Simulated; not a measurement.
Reaction: H2O (oxidane, SMILES O) + H+ → H3O+ (SMILES [OH3+])
Each species at its own B3LYP-D3(BJ)/def2-TZVP minimum.

Wanted: proton affinity (enthalpy at 298 K, B3LYP-D3(BJ) rigid-rotor harmonic-oscillator terms), positive where energy is released, in kcal/mol. Open shells are spin-unrestricted; no spin-orbit coupling. CBS(X,Y): correlation extrapolated as X^-3, Hartree-Fock from the larger set (Q,5: extrapolated as (X+1)exp(-9√X)). A bracket is a step between two methods taken in the basis named. The functionals are non-relativistic, so their misses hold any scalar relativity. Double hybrids freeze cores in their MP2 part. '+ core + X2C': CCSD(T) terms for core correlation (cc-pwCVTZ) and scalar relativity (cc-pVTZ-DK).

From measured enthalpies of formation at 298 K: 164.8 kcal/mol (Active Thermochemical Tables 1.112 (ions: stationary electron), as tabulated in the package chemicals). The calculations leave out spin-orbit terms.

**Question.** How far off this value is PBE/def2-TZVPD, in which direction, and which of these levels come nearer: r2SCAN/def2-TZVPD, B3LYP/def2-TZVPD, wB97M-V/def2-TZVPD, B2PLYP/def2-TZVPD, CCSD(T)/CBS(cc-pVQZ,cc-pV5Z) + core + X2C, CCSD(T)/CBS(cc-pVQZ,cc-pV5Z) + [CCSDT(Q) - CCSD(T)]/cc-pVQZ + [CCSDTQ - CCSDT(Q)]/cc-pVDZ + core + X2C?

**Answer.** PBE gives 163.3 kcal/mol, 1.5 kcal/mol below it. Errors of the others: r2SCAN/def2-TZVPD 0.3; B3LYP/def2-TZVPD -1.2; wB97M-V/def2-TZVPD -2.2; B2PLYP/def2-TZVPD -1.7; CCSD(T)/CBS(cc-pVQZ,cc-pV5Z) + core + X2C -0.3; CCSD(T)/CBS(cc-pVQZ,cc-pV5Z) + [CCSDT(Q) - CCSD(T)]/cc-pVQZ + [CCSDTQ - CCSDT(Q)]/cc-pVDZ + core + X2C -0.4 kcal/mol. Nearer than PBE: r2SCAN/def2-TZVPD, B3LYP/def2-TZVPD, CCSD(T)/CBS(cc-pVQZ,cc-pV5Z) + core + X2C, CCSD(T)/CBS(cc-pVQZ,cc-pV5Z) + [CCSDT(Q) - CCSD(T)]/cc-pVQZ + [CCSDTQ - CCSDT(Q)]/cc-pVDZ + core + X2C.
